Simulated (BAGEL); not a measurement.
**C3H4FO− (SMILES C/C([O-])=C\F) at HF/3-21G (density fitting with qzvpp-jkfit)**

What is the energy change on altering one bond length of C3H4FO− at HF/3-21G (density fitting with qzvpp-jkfit)? 

The calculation is run with BAGEL 1.2.2.

### 1 The system as given

C3H4FO− has 9 atoms, charge -1, and is taken as a singlet. As SMILES, `C/C([O-])=C\F`. Geometry: relaxed at GFN2-xTB.

Bond lengths: C1–C2 1.544 Å, C2–O3 1.268 Å, C2–C4 1.353 Å, C4–F5 1.412 Å, C1–H6 1.091 Å, C1–H7 1.089 Å, C1–H8 1.091 Å, C4–H9 1.077 Å. Some angles: C1–C2–O3 119.0°, C1–C2–C4 116.3°, O3–C2–C4 124.7°, C2–C4–F5 121.7°, C2–C1–H6 110.5°, C2–C1–H7 109.3°, C2–C1–H8 110.4°, C2–C4–H9 127.1°, F5–C4–H9 111.1°, H6–C1–H7 109.2°.

### 2 A single-point energy at HF/3-21G (density fitting with qzvpp-jkfit)

calc.json

```json
{ "bagel" : [

{
  "title" : "molecule",
  "basis" : "3-21g",
  "df_basis" : "qzvpp-jkfit",
  "angstrom" : true,
  "geometry" : [
    { "atom" : "C", "xyz" : [      -0.010330,      -0.822360,      -0.765880 ] },
    { "atom" : "C", "xyz" : [       0.501460,      -0.012510,       0.445050 ] },
    { "atom" : "O", "xyz" : [       1.549860,      -0.398710,       1.043670 ] },
    { "atom" : "C", "xyz" : [      -0.224780,       1.076820,       0.786950 ] },
    { "atom" : "F", "xyz" : [      -1.385140,       1.449610,       0.073730 ] },
    { "atom" : "H", "xyz" : [      -1.025060,      -1.178630,      -0.585270 ] },
    { "atom" : "H", "xyz" : [       0.645600,      -1.675650,      -0.931410 ] },
    { "atom" : "H", "xyz" : [      -0.022980,      -0.200420,      -1.661720 ] },
    { "atom" : "H", "xyz" : [      -0.028630,       1.761850,       1.594890 ] }
  ]
},

{ "title" : "hf", "charge" : -1 },

{ "title" : "print", "file" : "orbitals.molden", "orbitals" : true }

]}
```

Command:

```
$ BAGEL_NUM_THREADS=1 BAGEL calc.json > calc.out
```

Log:

```text
* using 1 threads per process

  ===============================================================
  ===============================================================

  *** Geometry ***

  { "atom" : "C", "xyz" : [     -0.019521,     -1.554035,     -1.447303 ] },
  { "atom" : "C", "xyz" : [      0.947622,     -0.023640,      0.841023 ] },
  { "atom" : "O", "xyz" : [      2.928811,     -0.753453,      1.972250 ] },
  { "atom" : "C", "xyz" : [     -0.424773,      2.034895,      1.487120 ] },
  { "atom" : "F", "xyz" : [     -2.617535,      2.739366,      0.139330 ] },
  { "atom" : "H", "xyz" : [     -1.937083,     -2.227288,     -1.106000 ] },
  { "atom" : "H", "xyz" : [      1.220007,     -3.166520,     -1.760110 ] },
  { "atom" : "H", "xyz" : [     -0.043426,     -0.378739,     -3.140196 ] },
  { "atom" : "H", "xyz" : [     -0.054103,      3.329414,      3.013905 ] },

  Number of auxiliary basis functions:      451

  Since a DF basis is specified, we compute 2- and 3-index integrals:
    o Being stored without compression. Storage requirement is 0.010 GB

  Number of basis functions:       53
  Number of electrons      :       39

    * METHOD: MOLECULE                             0.15

  *** RHF ***

  === Nuclear Repulsion ===
   164.4126459913

      * DIIS with orbital gradients will be used.

  === RHF iteration (3-21g) ===
      0       -288.38064586          0.02789137           0.03
      1       -288.50305090          0.01814360           0.03
      2       -288.56934072          0.00257223           0.03
      3       -288.57158188          0.00093391           0.03
      4       -288.57190176          0.00024946           0.03
      5       -288.57195064          0.00011386           0.03
      6       -288.57196080          0.00005007           0.03
      7       -288.57196318          0.00001356           0.03
      8       -288.57196328          0.00000478           0.03
      9       -288.57196329          0.00000275           0.03
     10       -288.57196329          0.00000058           0.03
     11       -288.57196329          0.00000023           0.03
     12       -288.57196329          0.00000007           0.03
     13       -288.57196329          0.00000003           0.03
     14       -288.57196329          0.00000001           0.03
    * SCF iteration converged.

    * Permanent dipole moment:
           (    0.889726,     0.048295,     0.855397) a.u.

    * METHOD: HF                                   0.55

    * METHOD: PRINT                                0.01

  ===============================================================
```

Run time: 0.85 s. Hardware: 1 thread of Arm Neoverse V1, shared host.

### 3 The distorted shape, same level

input.json

```json
{ "bagel": [

{
  "title": "molecule",
  "basis": "3-21g",
  "df_basis": "qzvpp-jkfit",
  "angstrom": true,
  "geometry": [
    { "atom": "C", "xyz": [   -0.324856,   -0.706498,   -0.945470 ] },
    { "atom": "C", "xyz": [    0.186934,    0.103352,    0.265460 ] },
    { "atom": "O", "xyz": [    1.549860,   -0.398710,    1.043670 ] },
    { "atom": "C", "xyz": [   -0.539306,    1.192682,    0.607360 ] },
    { "atom": "F", "xyz": [   -1.699666,    1.565472,   -0.105860 ] },
    { "atom": "H", "xyz": [   -1.339586,   -1.062768,   -0.764860 ] },
    { "atom": "H", "xyz": [    0.331074,   -1.559788,   -1.111000 ] },
    { "atom": "H", "xyz": [   -0.337506,   -0.084558,   -1.841310 ] },
    { "atom": "H", "xyz": [   -0.343156,    1.877712,    1.415300 ] }
  ]
},
{ "title": "hf", "charge": -1 },
{ "title": "print", "file": "orbitals.molden", "orbitals": true }

]}
```

Command:

```
$ BAGEL_NUM_THREADS=1 BAGEL input.json > input.out
```

Log:

```text
* using 1 threads per process

  ===============================================================
  ===============================================================

  *** Geometry ***

  { "atom" : "C", "xyz" : [     -0.613889,     -1.335088,     -1.786679 ] },
  { "atom" : "C", "xyz" : [      0.353254,      0.195307,      0.501647 ] },
  { "atom" : "O", "xyz" : [      2.928811,     -0.753453,      1.972250 ] },
  { "atom" : "C", "xyz" : [     -1.019141,      2.253842,      1.147744 ] },
  { "atom" : "F", "xyz" : [     -3.211903,      2.958313,     -0.200046 ] },
  { "atom" : "H", "xyz" : [     -2.531451,     -2.008340,     -1.445376 ] },
  { "atom" : "H", "xyz" : [      0.625639,     -2.947572,     -2.099486 ] },
  { "atom" : "H", "xyz" : [     -0.637794,     -0.159791,     -3.479572 ] },
  { "atom" : "H", "xyz" : [     -0.648471,      3.548361,      2.674529 ] },

  Number of auxiliary basis functions:      451

  Since a DF basis is specified, we compute 2- and 3-index integrals:
    o Being stored without compression. Storage requirement is 0.010 GB

  Number of basis functions:       53
  Number of electrons      :       39

    * METHOD: MOLECULE                             0.15

  *** RHF ***

  === Nuclear Repulsion ===
   155.6656379947

      * DIIS with orbital gradients will be used.

  === RHF iteration (3-21g) ===
      0       -288.23372743          0.03259139           0.03
      1       -288.30876310          0.02811002           0.03
      2       -288.49717678          0.00494743           0.03
      3       -288.50486939          0.00184909           0.03
      4       -288.50665561          0.00086632           0.03
      5       -288.50722469          0.00034913           0.03
      6       -288.50733307          0.00011934           0.03
      7       -288.50734672          0.00003547           0.03
      8       -288.50734722          0.00002089           0.03
      9       -288.50734745          0.00000780           0.03
     10       -288.50734749          0.00000305           0.03
     11       -288.50734750          0.00000142           0.03
     12       -288.50734750          0.00000070           0.03
     13       -288.50734750          0.00000041           0.03
     14       -288.50734750          0.00000017           0.03
     15       -288.50734750          0.00000007           0.03
     16       -288.50734750          0.00000003           0.03
     17       -288.50734750          0.00000001           0.03
     18       -288.50734750          0.00000001           0.03
    * SCF iteration converged.

    * Permanent dipole moment:
           (    1.466187,    -0.359872,     1.003614) a.u.

    * METHOD: HF                                   0.66

    * METHOD: PRINT                                0.01

  ===============================================================
```

Wall time 0.95 s (1 thread of Arm Neoverse V1, shared host).

### 4 What came out

At HF/3-21G (density fitting with qzvpp-jkfit):

| quantity | value |
| --- | --- |
| first shape: total energy | -288.57196 Eh |
| first shape: HOMO energy | -1.27 eV |
| first shape: LUMO energy | 12.10 eV |
| first shape: HOMO–LUMO gap (to an unbound level, set by the basis) | 13.37 eV |
| distorted shape: total energy | -288.50735 Eh |
| distorted shape: HOMO energy | -2.27 eV |
| distorted shape: LUMO energy | 10.94 eV |
| distorted shape: HOMO–LUMO gap (to an unbound level, set by the basis) | 13.21 eV |
| energy change with the C2–O3 bond stretched from 1.268 to 1.648 Å | 1.758 eV |

In words: With the C2–O3 bond stretched from 1.268 to 1.648 Å the energy rises by 1.76 eV (41 kcal/mol). The first shape isn't relaxed at this level, so the change isn't measured from a minimum.
